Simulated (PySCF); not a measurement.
# [SO3]-: structure of the doublet

Aim: relax [SO3]- as a doublet from a hand-made trigonal planar geometry, check by its vibrations whether the end is a minimum, and collect its spectrum and constants.

The runs use PySCF 2.14.0; PBE0, basis S def2-SVPD, O def2-SVPD, no relativity, density fitting.

## (1) Starting geometry

4 atoms, charge -1, spin multiplicity 2.

Bond lengths: S1–O2 1.510 Å, S1–O3 1.510 Å, S1–O4 1.510 Å. Angles: O2–S1–O3 120.0°, O2–S1–O4 120.0°, O3–S1–O4 120.0°.

Z-matrix (Å, degrees; charge -1 multiplicity 2):
```
S
O  1 1.5100
O  1 1.5100 2 120.00
O  1 1.5100 2 120.00 3 180.00
```

## (2) Relaxation: trigonal planar start, doublet

The steps below are one call of a driver around PySCF. For each, scf.py gives the equivalent set-up of the SCF; relaxations use the driver's own optimiser. Before each start the driver seeks the lowest SCF state from one or more starting densities and follows internal instabilities, so scf.py alone need not reach the same state.

The program finds D3h symmetry in the start, which this walk keeps.

scf.py reads:

```python
from pyscf import gto, scf, dft
mol = gto.M(atom='''
S     -0.000000     0.000000    -0.000000
O      1.510001    -0.000001    -0.000000
O     -0.755000     1.307700    -0.000000
O     -0.755001    -1.307699     0.000000''',
    basis={'S': 'def2-SVPD', 'O': 'def2-SVPD'},
    charge=-1, spin=1)
mf = dft.UKS(mol, xc='PBE0')
mf.grids.atom_grid = (50, 194)
aux = {'S': 'def2-universal-JKFIT', 'O': 'def2-universal-JKFIT'}
mf = mf.density_fit(auxbasis=aux)
mf.kernel()
```

The optimiser's trace:

| step | energy (Eh) | change (kJ/mol) | largest symmetric gradient (Eh/bohr) |
| --- | --- | --- | --- |
| 0 | -623.157505 | 0.00 | 0.01420 |
| 1 | -623.158038 | -1.40 | 0.00426 |
| 2 | -623.158095 | -1.55 | 0.00021 |
| 3 | -623.158095 | -1.55 | 0.00001 |

The walk needed 3.3 s of wall time on 4 threads, shared host.

It settles in D3h symmetry, 1.5 kJ/mol below the start, after 3 steps: S–O 1.525 Å (×3); O–S–O 120.0° (×3).

## (3) Frequencies

On the finer grid the gradient is checked again; gradients at displacements of ±0.01 bohr then give force constants and infrared intensities.

scf.py: that of step 2 with these lines changed.

```diff
@@ -3,4 +3,4 @@
-S     -0.000000     0.000000    -0.000000
-O      1.510001    -0.000001    -0.000000
-O     -0.755000     1.307700    -0.000000
-O     -0.755001    -1.307699     0.000000''',
+S     -0.000000     0.000000     0.000000
+O      1.524751    -0.000001     0.000000
+O     -0.762375     1.320474    -0.000000
+O     -0.762376    -1.320473     0.000000''',
@@ -10 +10 @@
-mf.grids.atom_grid = (50, 194)
+mf.grids.atom_grid = (75, 302)
```

The driver hands on the density of the step before, so the log starts near convergence.

SCF at the final geometry:

```text
init E= -623.158193434787
[... the frontier-level lines of each cycle are left out ...]
cycle= 1 E= -623.158193433923  delta_E= 8.64e-10  |g|= 5.12e-05  |ddm|= 5.3e-05
cycle= 2 E= -623.158193429186  delta_E= 4.74e-09  |g|= 0.00012  |ddm|= 0.000124
cycle= 3 E= -623.158193434977  delta_E= -5.79e-09  |g|= 3.6e-06  |ddm|= 8.68e-05
cycle= 4 E= -623.158193434986  delta_E= -8.19e-12  |g|= 7.61e-08  |ddm|= 2.72e-06
Extra cycle  E= -623.158193434984  delta_E= 1.14e-12  |g|= 7.29e-08  |ddm|= 1.56e-07
converged SCF energy = -623.158193434984  <S^2> = 0.75568025  2S+1 = 2.0056722
```

The whole step took 14 s.

Geometry: D3h; S–O 1.525 Å (×3); O–S–O 120.0° (×3).

Wavenumbers (cm⁻¹): 2650i, 408, 408, 891, 1118, 1118. These are not to be trusted: the point is only loosely found or the SCF state changes between the displacements.

## (4) Leaving the saddle point

The start is the last point, displaced along its most imaginary mode.

The program finds C3v symmetry in the start, which this walk keeps. Threshold on the gradient: 0.0003 Eh/bohr, with a further test on the energy change.

scf.py: that of step 3 with these lines changed.

```diff
@@ -3,4 +3,4 @@
-S     -0.000000     0.000000     0.000000
-O      1.524751    -0.000001     0.000000
-O     -0.762375     1.320474    -0.000000
-O     -0.762376    -1.320473     0.000000''',
+S     -0.000000     0.000000     0.120000
+O      1.524751    -0.000001    -0.079956
+O     -0.762375     1.320474    -0.079956
+O     -0.762376    -1.320473    -0.079956''',
@@ -10 +10 @@
-mf.grids.atom_grid = (75, 302)
+mf.grids.atom_grid = (50, 194)
```

The optimiser's trace:

| step | energy (Eh) | change (kJ/mol) | largest symmetric gradient (Eh/bohr) |
| --- | --- | --- | --- |
| 0 | -623.197684 | 0.00 | 0.06720 |
| 1 | -623.207301 | -25.25 | 0.06454 |
| 2 | -623.214972 | -45.39 | 0.01337 |
| 3 | -623.215460 | -46.67 | 0.00294 |
| 4 | -623.215490 | -46.75 | 0.00017 |
| 5 | -623.215490 | -46.75 | 0.00001 |

The walk took 5.8 s.

End point (C3v, 5 steps, 46.8 kJ/mol gained): S–O 1.505 Å (×3); O–S–O 113.8° (×3).

## (5) Frequencies

The same treatment as at the point before.

scf.py: that of step 4 with these lines changed.

```diff
@@ -3,4 +3,4 @@
-S     -0.000000     0.000000     0.120000
-O      1.524751    -0.000001    -0.079956
-O     -0.762375     1.320474    -0.079956
-O     -0.762376    -1.320473    -0.079956''',
+S     -0.000000    -0.000000     0.228713
+O      1.455732    -0.000001    -0.152391
+O     -0.727865     1.260701    -0.152391
+O     -0.727867    -1.260700    -0.152391''',
@@ -10 +10 @@
-mf.grids.atom_grid = (50, 194)
+mf.grids.atom_grid = (75, 302)
```

Log of the central SCF (cycles and frontier levels):

```text
init E= -623.215507977918
[... the frontier-level lines of each cycle are left out ...]
cycle= 1 E= -623.215507977652  delta_E= 2.66e-10  |g|= 2.93e-05  |ddm|= 3.14e-05
cycle= 2 E= -623.215507976298  delta_E= 1.35e-09  |g|= 6.53e-05  |ddm|= 6.89e-05
cycle= 3 E= -623.215507977981  delta_E= -1.68e-09  |g|= 4.7e-06  |ddm|= 4.84e-05
cycle= 4 E= -623.21550797799  delta_E= -9.09e-12  |g|= 1.35e-07  |ddm|= 3.43e-06
Extra cycle  E= -623.215507977993  delta_E= -2.73e-12  |g|= 1.81e-07  |ddm|= 3.74e-07
converged SCF energy = -623.215507977993  <S^2> = 0.75504621  2S+1 = 2.0050399
```

The whole step took 14 s.

Geometry: C3v; S–O 1.505 Å (×3); O–S–O 113.8° (×3).

Harmonic modes (main isotopes):

```tsv
symmetry	ω (cm⁻¹)	IR (km/mol)	μ (u)	type
e	449	26.1	17.14	bend
a1	553	30.0	21.24	bend
a1	955	9.5	16.89	stretch
e	1122	583	20.44	stretch
```

No imaginary mode, so this is a minimum.

Properties at this point:

- Dipole moment about the centre of mass: 1.03 D
- Highest occupied level: -1.41 eV
- Lowest empty level: 2.13 eV
- Rotational constants: 0.3143, 0.3143, 0.1658 cm⁻¹
- Zero-point energy: 27.8 kJ/mol
- Principal polarisabilities: 34.4, 44.7, 44.7 bohr³
- Principal traceless quadrupole moments about the centre of mass: -4.31, -4.31, 8.63 D Å
- Entropy at 298.15 K and 1 bar (electronic part: spin only): 270.9 J/(mol K)
- Heat capacity Cp at 298.15 K: 53.4 J/(mol K)
- Enthalpy at 298.15 K above 0 K: 12.03 kJ/mol
- Rotational symmetry number: 3
- Spin squared ⟨S²⟩: 0.755

Populations by atom (charges in e):

```
  atom  Mulliken  Löwdin  polar tensor  spin (Mulliken)  Mayer order to S1
    S1      1.20    0.96          1.43             0.56                  –
O2,3,4     -0.73   -0.65         -0.81             0.15               1.35
```

Mulliken populations on S1: s 5.39, p 8.69, d 0.72.

## (6) Summary of results

```
                                          quantity                                  value
                                           minimum                           doublet, C3v
                                          geometry    S–O 1.505 Å (×3); O–S–O 113.8° (×3)
                                wavenumbers (cm⁻¹)  449 (e), 553 (a1), 955 (a1), 1122 (e)
                    dipole moment (centre of mass)                                 1.03 D
highest occupied, lowest empty level (either spin)                         -1.41, 2.13 eV
                         polar-tensor charge of S1                                +1.43 e
                                 zero-point energy                            27.8 kJ/mol
                               entropy at 298.15 K                        270.9 J/(mol K)
                                              ⟨S²⟩                                  0.755
```

The trigonal planar start (D3h) ends in a minimum of C3v symmetry. The strongest infrared band lies at 1122 cm⁻¹ (e, stretch). Most of the spin sits on S1 (Mulliken spin 0.56, against 1 for the whole molecule). Only this shape and spin were tried, so other structures or states may lie lower.

The search up to here needed 40 s of wall time on 4 threads, shared host.
